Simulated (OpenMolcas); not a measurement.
# quartet PH2, step by step

We compute a series of 9 runs (ROHF/3-21G, CASSCF(7,6)/3-21G, CASPT2(7,6)/3-21G, CASPT2[IPEA 0](7,6)/3-21G, SC-NEVPT2(7,6)/3-21G, PC-NEVPT2(7,6)/3-21G, MC-PDFT[tPBE](7,6)/3-21G, MRCI(7,6)/3-21G, and more) of quartet PH2. 

The calculation is run with OpenMolcas 26.06.

## (1) Starting point

The species is PH2 (3 atoms), meant as a quartet with charge 0. As SMILES of the parent species, `[PH2]`. Geometry: relaxed at GFN2-xTB. That shape belongs to the parent species and isn't relaxed for this state.

Bond lengths: P1–H2 1.392 Å, P1–H3 1.392 Å. Angles: H2–P1–H3 91.4°.

## (2) The energy at ROHF/3-21G (run 1)

input.xyz

```xyz
3

P      0.514470    -0.302750     0.252680
H      0.111510     1.027360     0.172420
H     -0.625980    -0.724620    -0.425100
```

step1.inp

```
* H2P Hartree-Fock

&GATEWAY
  BasLib
  $CurrDir
  Coord
  input.xyz
  Basis
  3-21G
  Group
  NoSym

&SEWARD

&SCF
  UHF
  Spin
  4
  PrOrbitals
  1 1

&RASSCF
  FileOrb
  $Project.UnaOrb
  Spin
  4
  Nactel
  3 0 0
  Inactive
  7
  Ras2
  3
  OutOrbitals
  Canonical
  OrbListing
  Nothing
```

The basis set 3-21G is read from a file made from the Basis Set Exchange's data (not shown).

Launch:

```sh
$ export MOLCAS_MEM=1860
$ pymolcas step1.inp > step1.log
```

The log of the run:

```text
--- Start Module: gateway ---
[...]
--- Stop Module: gateway /rc=_RC_ALL_IS_WELL_ ---
[...]
      Basis functions           17
[...]
--- Start Module: scf ---
[...]
       Convergence after  12 Iterations
[...]
::    Total SCF energy                               -339.8830340623
[...]
      Total spin, S                                     1.5006294172
[...]
--- Stop Module: scf /rc=_RC_ALL_IS_WELL_ ---
--- Start Module: rasscf ---
[...]
      Number of active orbitals                  3
[...]
      Spin quantum number                      1.5
[...]
      Active orbitals                            3
[...]
      Number of CSFs                             1
[...]
      Number of root(s) required                 1
[...]
      Convergence after  7 iterations
[...]
      printout of CI-coefficients larger than  0.05 for root  1
      energy=    -339.881894
      conf/sym  111     Coeff  Weight
             1  uuu   1.00000 1.00000
      Natural orbitals and occupation numbers for root  1
      sym 1:   1.000000   1.000000   1.000000
      ************************************************************************************************************************
      *                                                    Final results                                                     *
[...]
::    RASSCF root number  1 Total energy:   -339.88189450
[...]
      Total electronic charge=   17.000000
      Total            charge=   -0.000000
[...]
      Dipole Moment (debye):
      Origin of the operator (angstrom)=    0.4673   -0.2750    0.2295
                   X=  5.0937E-01               Y= -2.9985E-01               Z=  2.5016E-01           Total=  6.4183E-01
      Quadrupole Moment (debye*angstrom):
[...]
--- Stop Module: rasscf /rc=_RC_ALL_IS_WELL_ ---
[...]
```

Wall time 2.2 s (1 thread of Arm Neoverse V1, shared host); peak memory 0.37 GiB.

## (3) A single-point energy at CASSCF(7,6)/3-21G (run 2)

input.xyz is that of step 2.

step2.inp

```
&GATEWAY
 BasLib=$CurrDir
 Coord=input.xyz
 Basis=3-21G
 Group=NoSym

&SEWARD

&RASSCF
 FileOrb=$CurrDir/step1.RasOrb
 Spin=4
 Nactel=7 0 0
 Inactive=5
 Ras2=6
 OrbListing=Nothing
```

The basis set 3-21G is read from a file made from the Basis Set Exchange's data (not shown).

Launch:

```sh
$ export MOLCAS_MEM=1860
$ pymolcas step2.inp > step2.log
```

The log of the run:

```text
--- Start Module: gateway ---
[...]
--- Stop Module: gateway /rc=_RC_ALL_IS_WELL_ ---
--- Start Module: seward ---
[...]
      Basis functions           17
--- Stop Module: seward /rc=_RC_ALL_IS_WELL_ ---
--- Start Module: rasscf ---
[...]
      Number of active orbitals                  6
[...]
      Spin quantum number                      1.5
[...]
      Active orbitals                            6
[...]
      Number of CSFs                            84
[...]
      Number of root(s) required                 1
[...]
      Convergence after  9 iterations
[...]
      printout of CI-coefficients larger than  0.05 for root  1
      energy=    -339.906839
      conf/sym  111111     Coeff  Weight
             1  22uuu0   0.98068 0.96173
             5  2u2u0u   0.12759 0.01628
            23  2uuu02  -0.07131 0.00508
            51  20uuu2   0.06081 0.00370
      Natural orbitals and occupation numbers for root  1
      sym 1:   1.989974   1.962462   1.016249   1.000000   0.983957   0.047357
      ************************************************************************************************************************
      *                                                    Final results                                                     *
[...]
::    RASSCF root number  1 Total energy:   -339.90683899
[...]
      Total electronic charge=   17.000000
      Total            charge=   -0.000000
[...]
      Dipole Moment (debye):
      Origin of the operator (angstrom)=    0.4673   -0.2750    0.2295
                   X=  4.1285E-01               Y= -2.4302E-01               Z=  2.0276E-01           Total=  5.2021E-01
      Quadrupole Moment (debye*angstrom):
[...]
--- Stop Module: rasscf /rc=_RC_ALL_IS_WELL_ ---
[...]
```

It took 1.7 s on 1 thread of Arm Neoverse V1, shared host; peak memory 0.37 GiB.

Runs 3 to 4 aren't shown in full; the table further down has their settings and results.

## (4) The energy at SC-NEVPT2(7,6)/3-21G (run 5)

input.xyz is that of step 3.

step5.input

```
* H2P NEVPT2
&GATEWAY
BASLIB=$CurrDir
COORD=input.xyz
BASIS=3-21G
GROUP=NoSym
&SEWARD
&RASSCF
FILEORB=$CurrDir/step2.RasOrb
SPIN=4
NACTEL=7 0 0
INACTIVE=5
RAS2=6
ORBLISTING=Nothing
&CASPT2
SC-NEVPT2
FROZEN=5
```

The basis set 3-21G is read from a file made from the Basis Set Exchange's data (not shown).

Launch:

```sh
$ export MOLCAS_MEM=1860
$ pymolcas step5.input > step5.log
```

The log of the run:

```text
--- Start Module: gateway ---
[...]
--- Stop Module: gateway /rc=_RC_ALL_IS_WELL_ ---
[...]
      Basis functions           17
[...]
--- Start Module: rasscf ---
[...]
      Number of active orbitals                  6
[...]
      Spin quantum number                      1.5
[...]
      Active orbitals                            6
[...]
      Number of CSFs                            84
[...]
      Number of root(s) required                 1
[...]
      Convergence after  4 iterations
[...]
      printout of CI-coefficients larger than  0.05 for root  1
      energy=    -339.906839
      conf/sym  111111     Coeff  Weight
             1  22uuu0   0.98068 0.96173
             5  2u2u0u   0.12759 0.01628
            23  2uuu02  -0.07131 0.00508
            51  20uuu2   0.06081 0.00370
      Natural orbitals and occupation numbers for root  1
      sym 1:   1.989974   1.962462   1.016249   1.000000   0.983958   0.047356
      ************************************************************************************************************************
      *                                                    Final results                                                     *
[...]
::    RASSCF root number  1 Total energy:   -339.90683899
[...]
      Total electronic charge=   17.000000
      Total            charge=   -0.000000
[...]
      Dipole Moment (debye):
      Origin of the operator (angstrom)=    0.4673   -0.2750    0.2295
                   X=  4.1285E-01               Y= -2.4303E-01               Z=  2.0276E-01           Total=  5.2022E-01
      Quadrupole Moment (debye*angstrom):
[...]
      E2 (Variational):          -0.0242894993
[...]
      E2 (Variational):          -0.0237868119
      Total energy:            -339.9306258055
[...]
      Reference weight:           0.99056
[...]
::    SC-NEVPT2 Root  1     Total energy:   -339.93062581
[...]
```

Run time: 1.8 s. Hardware: 1 thread of Arm Neoverse V1, shared host; peak memory 0.37 GiB.

Runs 6 to 8 aren't shown in full; the table further down has their settings and results.

## (5) A single-point energy at MRACPF(7,6)/3-21G (run 9)

input.xyz is that of step 4.

step9.inp

```
>>> EXPORT MOLCAS_PRINT=2

&GATEWAY
  BasLib=$CurrDir
  Coord=input.xyz
  Basis=3-21G
  Group=NoSym

&SEWARD

&RASSCF
  FileOrb=$CurrDir/step2.RasOrb
  Spin=4
  Nactel=7 0 0
  Inactive=5
  Ras2=6
  OrbListing=Nothing

&MOTRA
  LumOrb
  Frozen=5

&GUGA
  Electrons=7
  Spin=4
  Inactive=0
  Active=6
  CIAll=1

&MRCI
  ACPF
```

The basis set 3-21G is read from a file made from the Basis Set Exchange's data (not shown).

Launch:

```sh
$ export MOLCAS_MEM=1860
$ pymolcas step9.inp > step9.log
```

The log of the run:

```text
--- Start Module: gateway ---
[...]
--- Stop Module: gateway /rc=_RC_ALL_IS_WELL_ ---
[...]
      Basis functions           17
[...]
      Number of active orbitals                  6
[...]
      Spin quantum number                      1.5
[...]
      Active orbitals                            6
[...]
      Number of CSFs                            84
[...]
      Number of root(s) required                 1
[...]
      Convergence after  4 iterations
[...]
      printout of CI-coefficients larger than  0.05 for root  1
      energy=    -339.906839
      conf/sym  111111     Coeff  Weight
             1  22uuu0   0.98068 0.96173
             5  2u2u0u   0.12759 0.01628
            23  2uuu02  -0.07131 0.00508
            51  20uuu2   0.06081 0.00370
      Natural orbitals and occupation numbers for root  1
      sym 1:   1.989974   1.962462   1.016249   1.000000   0.983958   0.047356
      ************************************************************************************************************************
      *                                                    Final results                                                     *
[...]
::    RASSCF root number  1 Total energy:   -339.90683899
[...]
      Dipole Moment (debye):
      Origin of the operator (angstrom)=    0.4673   -0.2750    0.2295
                   X=  4.1285E-01               Y= -2.4303E-01               Z=  2.0276E-01           Total=  5.2022E-01
      Quadrupole Moment (debye*angstrom):
[...]
       USE THE DEFAULT ACPF G-VALUE GFAC=  0.28571428571428570
[...]
    MR ACPF CALCULATION.
[...]
            REFERENCE CI ENERGY:  -339.90683899
[...]
        ACPF CORRELATION ENERGY:    -0.03199622
                    ACPF ENERGY:  -339.93883521
[...]
      Total electronic charge=   17.000000
      Total            charge=    0.000000
[...]
  ACPF State   1     Total energy:   -339.93883521
[...]
```

Wall time 2 s (1 thread of Arm Neoverse V1, shared host); peak memory 0.37 GiB.

## (6) Overview of the runs

```csv
run,level,active rule,inactive,energy (Eh),dipole moment (D) of the reference,wall time
1,ROHF/3-21G,–,–,-339.881894,0.64,2.2 s
2,"CASSCF(7,6)/3-21G",full valence,5,-339.906839,0.52,1.7 s
3,"CASPT2(7,6)/3-21G",full valence,5,-339.932103,0.52,1.8 s
4,"CASPT2[IPEA 0](7,6)/3-21G",full valence,5,-339.933424,0.52,1.8 s
5,"SC-NEVPT2(7,6)/3-21G",full valence,5,-339.930626,0.52,1.8 s
6,"PC-NEVPT2(7,6)/3-21G",full valence,5,-339.931128,0.52,1.8 s
7,"MC-PDFT[tPBE](7,6)/3-21G",full valence,5,-340.310945,0.52,1.9 s
8,"MRCI(7,6)/3-21G",full valence,5,-339.938434,0.52,2 s
9,"MRACPF(7,6)/3-21G",full valence,5,-339.938835,0.52,2 s
```

## (7) Outcome

| quantity | value |
| --- | --- |
| run 9, MRACPF(7,6)/3-21G: total energy | -339.93884 Eh |
| run 9, MRACPF(7,6)/3-21G: dipole moment (CASSCF density) | 0.52 D |

In words: Below the ROHF energy at the same shape and in the same basis (3-21G): CASSCF(7,6) -24.9 mEh; CASPT2(7,6) -50.2 mEh; CASPT2[IPEA 0](7,6) -51.5 mEh; SC-NEVPT2(7,6) -48.7 mEh; PC-NEVPT2(7,6) -49.2 mEh; MRCI(7,6) -56.5 mEh. Active-space methods hold only the correlation inside their space unless a perturbation or CI step follows. All runs together took 17 s, the longest 2.2 s.
